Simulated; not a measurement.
Born–Oppenheimer molecular dynamics of BH₄NO (7 atoms, charge 0, multiplicity 1). It starts from a relaxed structure.

Computed with RKS PBE0/def2-TZVP.

```json
{
  "ensemble": "NVE (velocity Verlet)",
  "time step": "0.5 fs",
  "steps asked": "100",
  "starting velocities drawn for": "500 K",
  "seed": "768699"
}
```

First frame:

```xyz
7
Properties=species:S:1:pos:R:3
B 0.058 0.069 -0.002
O -0.006 -0.521 1.234
H -0.866 -0.424 1.643
N 1.258 0.004 -0.714
H 2.076 -0.459 -0.355
H 1.374 0.413 -1.622
H -0.889 0.636 -0.477
```

Question: What does the run give?

Answer: All steps were run.

```yaml
steps_done: 100
time_covered: 50 fs
mean_temperature_over_the_second_half: 271 K
spread_of_the_potential_energy_over_the_second_half: 6.2 meV per atom
mean_potential_energy_of_the_second_half_above_the_start: 21.3 meV per atom
```

The conserved energy stayed within 0.34 meV per atom of its start (net change 0.16 meV per atom), so the integration is sound. A run of 0.05 ps of so small a system gives no equilibrium averages.

Question: What happens to the structure?

Answer: The same pairs are bonded in the first frame and the last. Pairs count as bonded within 1.25 times the sum of covalent radii (0.12 Å more for H–H). This is one draw of velocities; another would differ in detail.

Question: How do temperature and energy run in time?

Answer: 
```tsv
time (fs)	T (K)	potential energy less start (eV)	conserved less start (meV/atom)
0	500	0.000	0.00
1.5	402	0.065	0.22
3	326	0.114	0.26
4.5	326	0.113	0.08
6	228	0.177	0.26
7.5	214	0.186	0.18
9	220	0.182	0.12
10.5	162	0.221	0.29
12	208	0.190	0.16
13.5	217	0.183	0.07
15	124	0.245	0.34
16.5	185	0.204	0.12
18	202	0.193	0.15
19.5	171	0.214	0.27
21	220	0.182	0.11
22.5	189	0.202	0.17
24	171	0.215	0.28
25.5	258	0.157	0.06
27	221	0.182	0.23
28.5	234	0.174	0.28
30	344	0.101	0.07
31.5	340	0.105	0.23
33	366	0.088	0.15
34.5	372	0.084	0.13
36	316	0.120	0.27
37.5	354	0.096	0.16
39	348	0.099	0.06
40.5	225	0.180	0.30
42	225	0.179	0.14
43.5	209	0.190	0.18
45	185	0.206	0.25
46.5	226	0.178	0.13
48	203	0.193	0.18
49.5	192	0.201	0.26
```

Time of the run: 100 s on 2 threads of Arm Neoverse V2, on a shared host, peak memory 0.18 GiB.
